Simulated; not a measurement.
Results of r²SCAN (PAW) for zinc-blende AlP.

Settings: plane-wave cutoff 600 eV, 12×12×12 k mesh, scalar-relativistic PAW data made under PBE.

Computed at the level's own relaxed cell.

Elastic tensor (GPa, Voigt notation, ions relaxed):

```
  137.3    67.1    67.1     0.0     0.0     0.0
   67.1   137.3    67.1     0.0     0.0     0.0
   67.1    67.1   137.3     0.0     0.0     0.0
    0.0     0.0     0.0    66.8     0.0     0.0
    0.0     0.0     0.0     0.0    66.8     0.0
    0.0     0.0     0.0     0.0     0.0    66.8
```

Problem. Work out the Voigt, Reuss and Hill averages of the bulk and shear moduli, Young's modulus and Poisson's ratio from the printed constants.

Solution. K_V = [C11 + C22 + C33 + 2(C12 + C13 + C23)]/9 = [411.9 + 2 × 201.3]/9 = 90.5 GPa. G_V = [411.9 − 201.3 + 3 × 200.4]/15 = 54.1 GPa. From the compliances S = C⁻¹, K_R = 90.5 and G_R = 49.1 GPa. Hill means: K = 90.5, G = 51.6 GPa. E = 9KG/(3K + G) = 130 GPa, ν = (3K − 2G)/(6K + 2G) = 0.26, K/G = 1.75.

Computed values are for the static lattice.
